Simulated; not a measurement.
Molecular dynamics of F$_{2}$H$_{2}$Si

Input file:

```yaml
crystal:
  periodic: [false, false, false]
  atoms:
    - { symbol: Si, position_ang: [-0.305937, 0.031944, 0.315698] }
    - { symbol: H, position_ang: [0.983898, -0.056501, 1.364823] }
    - { symbol: F, position_ang: [1.630943, 0.019991, 0.411092] }
    - { symbol: H, position_ang: [-0.525933, 1.170826, -0.646575] }
    - { symbol: F, position_ang: [-0.601069, -1.272262, -0.608638] }
basis:
  gaussian: { orbitals: def2-SVP }
hamiltonian:
  xc: pbe0
  dispersion: d4
md:
  timestep: 0.5
  n_steps: 200
  ensemble: nve
  temperature: 100.0
  initial_velocities: maxwell_boltzmann
  seed: 10645
```

Command:

```bash
$ dft run input.yaml --threads 1 --pin off --max-ram 2048MiB --backend cpu --events-out ev --progress --plain --runs-dir out
```

It starts at the highest image of a converged band, a first-order saddle point between two minima.

Output, in part (step lines, the closing report, with atoms numbered from 0):

```
md step     0: t =     0.00 fs  T =   100.0 K  F+E_penalty+E_count = -13327.83729043 eV  E_kin = 0.038778 eV  conserved = -13327.79851243 eV  (24 SCF iters)
md step     1: t =     0.50 fs  T =    98.6 K  F+E_penalty+E_count = -13327.83674387 eV  E_kin = 0.038234 eV  conserved = -13327.79850977 eV  (22 SCF iters)
md step     2: t =     1.00 fs  T =    94.6 K  F+E_penalty+E_count = -13327.83517397 eV  E_kin = 0.036679 eV  conserved = -13327.79849485 eV  (22 SCF iters)
md step     3: t =     1.50 fs  T =    88.6 K  F+E_penalty+E_count = -13327.83282820 eV  E_kin = 0.034358 eV  conserved = -13327.79846978 eV  (22 SCF iters)
md step     4: t =     2.00 fs  T =    81.7 K  F+E_penalty+E_count = -13327.83011628 eV  E_kin = 0.031679 eV  conserved = -13327.79843750 eV  (22 SCF iters)
md step     5: t =     2.50 fs  T =    75.2 K  F+E_penalty+E_count = -13327.82755393 eV  E_kin = 0.029150 eV  conserved = -13327.79840367 eV  (22 SCF iters)
md step     6: t =     3.00 fs  T =    70.4 K  F+E_penalty+E_count = -13327.82567769 eV  E_kin = 0.027304 eV  conserved = -13327.79837418 eV  (22 SCF iters)
md step     7: t =     3.50 fs  T =    68.6 K  F+E_penalty+E_count = -13327.82495380 eV  E_kin = 0.026600 eV  conserved = -13327.79835387 eV  (22 SCF iters)
[... lines left out ...]
Total energy: -13329.92020689 eV, -489.8655322586 hartree
Atom 0 at    -0.183685     0.012429     0.360989 Å, force     4.452371     2.472009    -2.223145 eV/Å
Atom 1 at    -0.709824    -0.308878     1.589532 Å, force    -1.000109    -0.651318     2.261768 eV/Å
Atom 2 at     1.504491     0.044326     0.243548 Å, force    -1.786953    -0.919994     0.341830 eV/Å
Atom 3 at     0.025065     1.759663     0.281077 Å, force    -1.582392    -2.505131    -0.578723 eV/Å
Atom 4 at    -0.594710    -1.285600    -0.569188 Å, force    -0.082918     1.604434     0.198270 eV/Å
Dipole moment:    -0.404511     0.152348     0.160700 e Å
```

The steps, from the saved trajectory:

```csv
time (fs),T (K),potential energy less start (eV),conserved less start (meV/atom)
0.0,100,0.000,0.00
3.0,70,0.012,0.03
6.0,117,-0.007,0.03
9.0,316,-0.083,0.09
12.0,1196,-0.424,0.26
15.0,3852,-1.455,0.08
18.0,7274,-2.786,-0.72
21.0,7875,-3.018,-0.66
24.0,5885,-2.245,-0.29
27.0,3630,-1.369,-0.03
30.0,2964,-1.111,0.01
33.0,3598,-1.362,-1.08
36.0,3273,-1.229,0.30
39.0,5163,-1.968,-0.94
42.0,3883,-1.467,-0.07
45.0,3440,-1.296,-0.05
48.0,5145,-1.957,-0.13
51.0,7174,-2.751,-1.61
54.0,4505,-1.705,0.68
57.0,4713,-1.792,-0.55
60.0,3854,-1.457,-0.21
63.0,3242,-1.218,0.04
66.0,3672,-1.388,-0.52
69.0,2736,-1.023,-0.16
72.0,2684,-1.002,0.07
75.0,5063,-1.926,-0.29
78.0,7135,-2.731,-0.51
81.0,7329,-2.807,-0.70
84.0,4876,-1.853,-0.21
87.0,2928,-1.097,-0.05
90.0,2451,-0.913,-0.37
93.0,1460,-0.525,0.38
96.0,3634,-1.373,-0.54
99.0,5336,-2.033,-0.42
```

All steps were run. The conserved energy stayed within 1.7 meV per atom of its start (net change -0.24 meV per atom), so the integration is sound. The kinetic energy rose, since the run started high on the potential surface and went downhill. A run of 0.1 ps of so small a system gives no equilibrium averages. The orbitals stay closed-shell, which can raise the energy where a bond breaks towards radicals; this wasn't checked here.

Between its relaxed ends the band would form H2–F3 and break Si1–H2, Si1–F3. These pairs go: H2–F3 1.15 → 2.62 Å, Si1–H2 1.66 → 1.37 Å, Si1–F3 1.94 → 1.69 Å. In the last frame they stand as before the step (other bonds may differ from the relaxed reactants and products). These pairs come and go: their bonding changes 6 times, last at 64 of 100 fs, so the outcome isn't settled. It ends as one piece, F2H2Si. Pairs count as bonded within 1.25 times the sum of covalent radii (0.12 Å more for H–H).

Last frame:

```xyz
5
Properties=species:S:1:pos:R:3
Si -0.184 0.012 0.361
H -0.710 -0.309 1.589
F 1.504 0.044 0.243
H 0.025 1.760 0.281
F -0.595 -1.286 -0.569
```

The run took 3.4 min on 1 thread of Arm Neoverse V2, on a shared host, peak memory 0.099 GiB.
